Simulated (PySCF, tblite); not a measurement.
# C3H5NO: changes of charge, part 3 of 3

tblite 0.8.0 and PySCF 2.14.0. Atoms count from 0.

## Step 18: Single point (C3H5NO+ (doublet)): TPSS-D3(BJ)/ma-def2-TZVP

Geometry: PBE0-D3(BJ)/def2-SVP, that of another charge or spin state.

Job settings and geometry (Å):

```
{"job": {"kind": "sp", "xc": "TPSS", "basis": "ma-def2-TZVP", "d3": "d3bj", "grid": 3}, "charge": 1, "multiplicity": 2}
C     -1.340819     0.187785     0.181241
O     -0.485842    -0.274903    -0.829386
C      0.791951    -0.588757    -0.394352
C      1.561548     0.589066     0.051081
N      2.131855     1.529587     0.409566
H     -2.319782     0.370145    -0.280007
H     -0.977398     1.130999     0.628763
H     -1.459613    -0.561029     0.987563
H      1.328073    -1.052021    -1.236528
H      0.785384    -1.320007     0.439692
```

Output:

```text
final grid: 119384 points
cycle   1  E = -246.0569005457  dE =  8.695e-01  |g| = 1.418e+00  |ddm| = 1.196e+00
cycle   2  E = -231.9919756285  dE =  1.406e+01  |g| = 4.036e+00  |ddm| = 4.038e+00
cycle   3  E = -246.4068766179  dE = -1.441e+01  |g| = 1.159e+00  |ddm| = 3.902e+00
cycle   4  E = -246.6259542780  dE = -2.191e-01  |g| = 9.674e-01  |ddm| = 1.031e+00
cycle   5  E = -246.9725943676  dE = -3.466e-01  |g| = 2.830e-01  |ddm| = 5.455e-01
cycle   6  E = -247.0084527935  dE = -3.586e-02  |g| = 1.712e-01  |ddm| = 2.723e-01
cycle   7  E = -247.0184690413  dE = -1.002e-02  |g| = 6.447e-02  |ddm| = 1.833e-01
cycle   8  E = -247.0204131199  dE = -1.944e-03  |g| = 2.103e-02  |ddm| = 8.275e-02
cycle   9  E = -247.0206313590  dE = -2.182e-04  |g| = 8.975e-03  |ddm| = 3.556e-02
cycle  10  E = -247.0206555825  dE = -2.422e-05  |g| = 6.743e-03  |ddm| = 2.069e-02
cycle  11  E = -247.0206803871  dE = -2.480e-05  |g| = 4.345e-03  |ddm| = 1.647e-02
cycle  12  E = -247.0206906058  dE = -1.022e-05  |g| = 1.958e-03  |ddm| = 5.656e-03
cycle  13  E = -247.0206931969  dE = -2.591e-06  |g| = 4.673e-04  |ddm| = 3.963e-03
cycle  14  E = -247.0206933460  dE = -1.490e-07  |g| = 1.405e-04  |ddm| = 1.130e-03
cycle  15  E = -247.0206933547  dE = -8.691e-09  |g| = 9.220e-05  |ddm| = 2.684e-04
converged SCF energy = -247.0206933547
```

Wall time 55 s (1 thread of Arm Neoverse V2, shared host); peak memory 0.51 GiB.

## Step 19: Single point (C3H5NO): TPSS-D3(BJ)/ma-def2-TZVP

Geometry: PBE0-D3(BJ)/def2-SVP, that of another charge or spin state.

Job settings and geometry (Å):

```
{"job": {"kind": "sp", "xc": "TPSS", "basis": "ma-def2-TZVP", "d3": "d3bj", "grid": 3}, "charge": 0, "multiplicity": 1}
C     -1.552589    -0.060564    -0.089230
O     -0.307905     0.558485    -0.073419
C      0.859823    -0.185308     0.044794
C      2.039779     0.645187     0.093391
N      3.008684     1.277899     0.139750
H     -2.063248     0.295536    -1.011548
H     -2.139715     0.411340     0.731095
H     -1.503460    -1.154725    -0.010830
H      0.907141    -0.906999    -0.809117
H      0.784913    -0.844388     0.944148
```

Output:

```text
coarse grid: 38200 points
cycle   1  E = -247.2902524106  dE =  5.204e-01  |g| = 7.332e-01  |ddm| = 2.415e+00
cycle   2  E = -246.8198948347  dE =  4.704e-01  |g| = 1.658e+00  |ddm| = 2.496e+00
cycle   3  E = -247.3680442691  dE = -5.481e-01  |g| = 3.315e-01  |ddm| = 1.921e+00
cycle   4  E = -247.3866924019  dE = -1.865e-02  |g| = 1.674e-01  |ddm| = 2.746e-01
cycle   5  E = -247.3922929836  dE = -5.601e-03  |g| = 3.486e-02  |ddm| = 1.346e-01
cycle   6  E = -247.3925617409  dE = -2.688e-04  |g| = 5.924e-03  |ddm| = 5.040e-02
cycle   7  E = -247.3925704936  dE = -8.753e-06  |g| = 1.270e-03  |ddm| = 7.038e-03
final grid: 119384 points
cycle   8  E = -247.3926496604  dE =  3.208e-07  |g| = 1.853e-03  |ddm| = 7.455e-03
cycle   9  E = -247.3926485844  dE =  1.076e-06  |g| = 2.904e-03  |ddm| = 3.072e-03
cycle  10  E = -247.3926502982  dE = -1.714e-06  |g| = 8.135e-04  |ddm| = 1.891e-03
cycle  11  E = -247.3926504432  dE = -1.451e-07  |g| = 8.702e-05  |ddm| = 5.083e-04
cycle  12  E = -247.3926504447  dE = -1.492e-09  |g| = 2.137e-05  |ddm| = 7.791e-05
converged SCF energy = -247.3926504447
```

Wall time 20 s (1 thread of Arm Neoverse V2, shared host); peak memory 0.5 GiB.

## Step 20: Single point (C₃H₅NO+ (doublet), COCC#[N+]): TPSS-D3(BJ)/ma-def2-TZVP

Geometry: PBE0-D3(BJ)/def2-SVP.

Settings changed since step 19:

```diff
@@ -1,2 +1,2 @@
-{"job": {"kind": "sp", "xc": "TPSS", "basis": "ma-def2-TZVP", "d3": "d3bj", "grid": 3}, "charge": 0, "multiplicity": 1}
+{"job": {"kind": "sp", "xc": "TPSS", "basis": "ma-def2-TZVP", "d3": "d3bj", "grid": 3}, "charge": 1, "multiplicity": 2}
 C     -1.552589    -0.060564    -0.089230
```

Output:

```text
final grid: 119384 points
cycle   1  E = -246.0748797439  dE =  8.688e-01  |g| = 1.374e+00  |ddm| = 1.194e+00
cycle   2  E = -232.8074495560  dE =  1.327e+01  |g| = 4.127e+00  |ddm| = 3.704e+00
cycle   3  E = -246.2916629047  dE = -1.348e+01  |g| = 1.267e+00  |ddm| = 3.523e+00
cycle   4  E = -246.6750629578  dE = -3.834e-01  |g| = 9.202e-01  |ddm| = 9.802e-01
cycle   5  E = -246.9734691393  dE = -2.984e-01  |g| = 3.110e-01  |ddm| = 5.159e-01
cycle   6  E = -247.0187348560  dE = -4.527e-02  |g| = 1.710e-01  |ddm| = 2.549e-01
cycle   7  E = -247.0266715114  dE = -7.937e-03  |g| = 9.127e-02  |ddm| = 1.677e-01
cycle   8  E = -247.0308689743  dE = -4.197e-03  |g| = 1.699e-02  |ddm| = 9.542e-02
cycle   9  E = -247.0309253383  dE = -5.636e-05  |g| = 1.530e-02  |ddm| = 4.036e-02
cycle  10  E = -247.0310602610  dE = -1.349e-04  |g| = 6.394e-03  |ddm| = 2.282e-02
cycle  11  E = -247.0310853544  dE = -2.509e-05  |g| = 2.088e-03  |ddm| = 8.198e-03
cycle  12  E = -247.0310877350  dE = -2.381e-06  |g| = 6.556e-04  |ddm| = 1.699e-03
cycle  13  E = -247.0310880586  dE = -3.235e-07  |g| = 1.763e-04  |ddm| = 8.717e-04
cycle  14  E = -247.0310880727  dE = -1.416e-08  |g| = 1.708e-04  |ddm| = 3.061e-04
cycle  15  E = -247.0310880941  dE = -2.133e-08  |g| = 4.277e-05  |ddm| = 1.908e-04
cycle  16  E = -247.0310880953  dE = -1.266e-09  |g| = 2.847e-05  |ddm| = 7.916e-05
converged SCF energy = -247.0310880953
```

Wall time 54 s (1 thread of Arm Neoverse V2, shared host); peak memory 0.5 GiB.

## Step 21: Single point (C3H5NO): TPSS-D3(BJ)/ma-def2-TZVP in acetonitrile

Geometry: PBE0-D3(BJ)/def2-SVP.

Job settings and geometry (Å):

```
{"job": {"kind": "sp", "xc": "TPSS", "basis": "ma-def2-TZVP", "d3": "d3bj", "grid": 3, "solvent": "acetonitrile"}, "charge": 0, "multiplicity": 1}
C     -1.340819     0.187785     0.181241
O     -0.485842    -0.274903    -0.829386
C      0.791951    -0.588757    -0.394352
C      1.561548     0.589066     0.051081
N      2.131855     1.529587     0.409566
H     -2.319782     0.370145    -0.280007
H     -0.977398     1.130999     0.628763
H     -1.459613    -0.561029     0.987563
H      1.328073    -1.052021    -1.236528
H      0.785384    -1.320007     0.439692
```

Output:

```text
final grid: 119384 points
cycle   1  E = -247.4134867632  dE =  1.194e-03  |g| = 1.167e-01  |ddm| = 3.038e-01
cycle   2  E = -247.3882632171  dE =  2.522e-02  |g| = 3.594e-01  |ddm| = 2.526e-01
cycle   3  E = -247.4165082426  dE = -2.825e-02  |g| = 1.112e-02  |ddm| = 1.953e-01
cycle   4  E = -247.4165294653  dE = -2.122e-05  |g| = 5.775e-03  |ddm| = 1.251e-02
cycle   5  E = -247.4165350069  dE = -5.542e-06  |g| = 1.254e-03  |ddm| = 4.050e-03
cycle   6  E = -247.4165353183  dE = -3.114e-07  |g| = 2.953e-04  |ddm| = 1.099e-03
cycle   7  E = -247.4165353377  dE = -1.940e-08  |g| = 6.210e-05  |ddm| = 4.127e-04
cycle   8  E = -247.4165353385  dE = -7.803e-10  |g| = 2.225e-05  |ddm| = 6.715e-05
converged SCF energy = -247.4165353385
```

It took 15 s on 1 thread of Arm Neoverse V2, shared host; peak memory 0.75 GiB.

## Step 22: Single point (C₃H₅NO+ (doublet), COCC#[N+]): TPSS-D3(BJ)/ma-def2-TZVP in acetonitrile

Geometry: PBE0-D3(BJ)/def2-SVP.

Job settings and geometry (Å):

```
{"job": {"kind": "sp", "xc": "TPSS", "basis": "ma-def2-TZVP", "d3": "d3bj", "grid": 3, "solvent": "acetonitrile"}, "charge": 1, "multiplicity": 2}
C     -1.552589    -0.060564    -0.089230
O     -0.307905     0.558485    -0.073419
C      0.859823    -0.185308     0.044794
C      2.039779     0.645187     0.093391
N      3.008684     1.277899     0.139750
H     -2.063248     0.295536    -1.011548
H     -2.139715     0.411340     0.731095
H     -1.503460    -1.154725    -0.010830
H      0.907141    -0.906999    -0.809117
H      0.784913    -0.844388     0.944148
```

Output:

```text
final grid: 119384 points
cycle   1  E = -247.1272883481  dE =  8.933e-03  |g| = 1.814e-01  |ddm| = 3.466e-01
cycle   2  E = -246.8774551435  dE =  2.498e-01  |g| = 6.924e-01  |ddm| = 6.443e-01
cycle   3  E = -247.1374036663  dE = -2.599e-01  |g| = 1.150e-01  |ddm| = 5.924e-01
cycle   4  E = -247.1426001259  dE = -5.196e-03  |g| = 2.681e-02  |ddm| = 6.530e-02
cycle   5  E = -247.1429093785  dE = -3.093e-04  |g| = 1.300e-02  |ddm| = 2.637e-02
cycle   6  E = -247.1429722627  dE = -6.288e-05  |g| = 3.518e-03  |ddm| = 1.283e-02
cycle   7  E = -247.1429781556  dE = -5.893e-06  |g| = 1.449e-03  |ddm| = 3.010e-03
cycle   8  E = -247.1429788679  dE = -7.122e-07  |g| = 6.320e-04  |ddm| = 1.096e-03
cycle   9  E = -247.1429790761  dE = -2.082e-07  |g| = 1.714e-04  |ddm| = 5.297e-04
cycle  10  E = -247.1429790916  dE = -1.555e-08  |g| = 4.451e-05  |ddm| = 1.433e-04
cycle  11  E = -247.1429790930  dE = -1.380e-09  |g| = 1.906e-05  |ddm| = 7.559e-05
converged SCF energy = -247.1429790930
```

Wall time 34 s (1 thread of Arm Neoverse V2, shared host); peak memory 0.69 GiB.

## Step 23: Changes of charge: TPSS-D3(BJ)/ma-def2-TZVP

This step combines the energies above: geometries from PBE0-D3(BJ)/def2-SVP, zero-point and thermal terms from PBE0-D3(BJ)/def2-SVP.

Job settings and geometry (Å):

```
{"job": {"kind": "rx", "dirs": [1], "geom": {"xc": "PBE0", "basis": "def2-SVP", "d3": "d3bj", "grid": 1}, "hess": 1, "level": {"xc": "TPSS", "basis": "ma-def2-TZVP", "d3": "d3bj", "grid": 3, "solvents": ["acetonitrile"]}}, "charge": 0, "multiplicity": 1}
C     -1.340819     0.187785     0.181241
O     -0.485842    -0.274903    -0.829386
C      0.791951    -0.588757    -0.394352
C      1.561548     0.589066     0.051081
N      2.131855     1.529587     0.409566
H     -2.319782     0.370145    -0.280007
H     -0.977398     1.130999     0.628763
H     -1.459613    -0.561029     0.987563
H      1.328073    -1.052021    -1.236528
H      0.785384    -1.320007     0.439692
```

Output (the driver's rows laid out field by field):

```text
ionisation and electron attachment, TPSS-D3(BJ)/ma-def2-TZVP // PBE0-D3(BJ)/def2-SVP

row 1
  change                  oxidation
  charge                  1
  multiplicity            2
  vertical_ev             10.4815
  vertical_s2             0.753
  formula                 C3H5NO
  smiles                  COCC#[N+]
  kept                    yes
  pieces                  1
  point_group             C1
  adiabatic_electronic_ev 10.1986
  adiabatic_ev            10.0707
  free_energy_ev          10.0452
  s2                      0.753
  bonds_moved             2 3 1.476 1.444; 2 8 1.101 1.119; 0 5 1.097 1.113; 0 1 1.402 1.39
  spin_on                 1 O 0.543; 4 N 0.118; 8 H 0.081
  charge_moved            1 O 0.31; 4 N 0.191; 6 H 0.114; 9 H 0.106
  vertical_back_ev        9.8386
  relaxation_parent_ev    0.36
  relaxation_ion_ev       0.2829
  reorganisation_ev       0.6429
  solution                solvent acetonitrile, absolute_potential_v 7.2904, solvation_parent_kj -27.97, solvation_ion_kj -293.77
```

Wall time 3.4 min (1 thread of Arm Neoverse V2, shared host); peak memory 0.69 GiB.

Energy taken up on oxidation, or given off on reduction (eV; adiabatic with zero-point energy):

```csv
change,product,vertical,adiabatic,free energy,reorganisation,⟨S²⟩
oxidation (multiplicity 2),COCC#[N+],10.48,10.07,10.05,0.64,0.75
```

On oxidation to multiplicity 2 charge changes most on O1 (+0.31 e), N4 (+0.19 e), H6 (+0.11 e); the spin sits on O1 (0.54), N4 (0.12), H8 (0.08); the bond C2–C3 goes from 1.476 to 1.444 Å; the absolute potential is 7.29 V in acetonitrile.

## Step 24: Results

What follows sums up all 3 parts.

```
                                     quantity                                  value
    strongest single infrared mode (GFN2-xTB)                  2409 cm⁻¹, 120 km/mol
                 zero-point energy (GFN2-xTB)                          47.8 kcal/mol
                                  point group                                     C1
         rotational constants (main isotopes)                  12.17, 3.40, 2.87 GHz
ionisation energy (wB97X-D3(BJ)/ma-def2-TZVP)  vertical 11.06 eV, adiabatic 10.68 eV
 ionisation energy (TPSS-D3(BJ)/ma-def2-TZVP)  vertical 10.48 eV, adiabatic 10.07 eV
```

No mode is imaginary among the 24: a minimum at this level. The strongest single mode, at 2409 cm⁻¹, moves mainly C3 and N4. Unscaled tight-binding wavenumbers are off by several per cent, some by more. Its intensities can rank the bands wrongly. The optimisation took 3 steps and gained 0.036 eV; among the close pairs (by a distance rule), C2–C3 changed most, from 1.454 to 1.476 Å (PBE0/def2-SVP). At wB97X-D3(BJ)/ma-def2-TZVP, relaxation with the zero-point term after oxidation moves the energy taken up from 11.06 eV (vertical) to 10.68 eV (adiabatic, with zero-point energy).
